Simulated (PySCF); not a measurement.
# C5H7: g tensor and hyperfine couplings

C5H7 (doublet state).
Bonds: C1–C2, C2–C3, C3–C4 (double), C4–C5, C1–C5. Hydrogens: H6 on C1; H7, H8 on C2; H9 on C3; H10 on C4; H11, H12 on C5.

As a line formula: `[CH]1CC=CC1` [radical].

Computed with PySCF 2.14.0, UKS B3LYP, pcH-1 on C H, non-relativistic, mean-field spin-orbit, GIAO. Geometry: GFN2-xTB; no solvent, vibrations or thermal averaging. The geometry wasn't refined by DFT: couplings that depend on bond lengths, twists or pyramidal angles can differ widely from those at the functional's own minimum. The SCF solution wasn't tested for stability.

```json
{
  "g1, g2, g3": "2.00218, 2.00276, 2.00298",
  "g_iso": "2.00264",
  "Form of g": "rhombic: the two nearest values differ by 28 % of g3 − g1",
  "⟨S²⟩": "0.7540 (exact 0.7500)",
  "α and β electrons": "19, 18",
  "HOMO–LUMO gap, α and β orbitals": "5.51, 5.69 eV",
  "Total energy": "-194.68113 Eh"
}
```

Hyperfine couplings atom by atom, in MHz; T1 to T3 are the principal values of the dipolar part:

| atom | isotope | a_iso | T1 | T2 | T3 | Mulliken spin population |
| --- | --- | --- | --- | --- | --- | --- |
| C1 | 13C | 89.6 | -81.7 | -81.5 | 163.2 | 1.03 |
| C2 | 13C | -35.2 | -2.2 | 0.3 | 1.9 | -0.09 |
| C3 | 13C | 0.1 | -1.3 | -0.9 | 2.2 | 0.00 |
| C4 | 13C | 0.1 | -1.3 | -0.9 | 2.2 | 0.00 |
| C5 | 13C | -35.3 | -2.2 | 0.3 | 1.9 | -0.09 |
| H6 | 1H | -63.6 | -39.0 | -0.2 | 39.1 | -0.04 |
| H7 | 1H | 116.6 | -5.0 | -3.8 | 8.8 | 0.05 |
| H8 | 1H | 116.7 | -5.0 | -3.8 | 8.8 | 0.05 |
| H9 | 1H | -1.5 | -1.6 | -1.6 | 3.2 | 0.00 |
| H10 | 1H | -1.5 | -1.6 | -1.6 | 3.2 | 0.00 |
| H11 | 1H | 116.7 | -5.0 | -3.8 | 8.8 | 0.05 |
| H12 | 1H | 116.6 | -4.9 | -3.8 | 8.8 | 0.05 |

The largest Mulliken spin populations are on C1 (+1.03), C5 (-0.09) and C2 (-0.09). No atom but C1 exceeds +0.15. The positive populations add up to 1.22 and the negative ones to -0.22, together 2S = 1. The angles at C1 add up to 360.0°, so it is planar; its axial dipolar tensor and the negative coupling of its proton fit spin in a p orbital normal to that plane.

Axes: g3 points within 1° of the C1–H6 bond.

Under fast tumbling the dipolar parts average out, and these isotropic splittings remain: 4 × 1H (H7/H8/H11/H12, I = 1/2, 5 lines) with 4.16 mT, 1 × 1H (H6, I = 1/2, 2 lines) with 2.27 mT and 2 × 1H (H9/H10, I = 1/2, 3 lines) with 0.05 mT.

The 13C coupling of C1 (89.6 MHz) shows only in satellite lines or after enrichment, since that isotope makes up about 1.07 % of natural carbon.

The PySCF run behind this (12 atoms in its input) took 19 s (wall time) on one thread of Arm Neoverse V2, with a peak memory of 0.7 GiB. The host was shared with other jobs, which can slow a run.
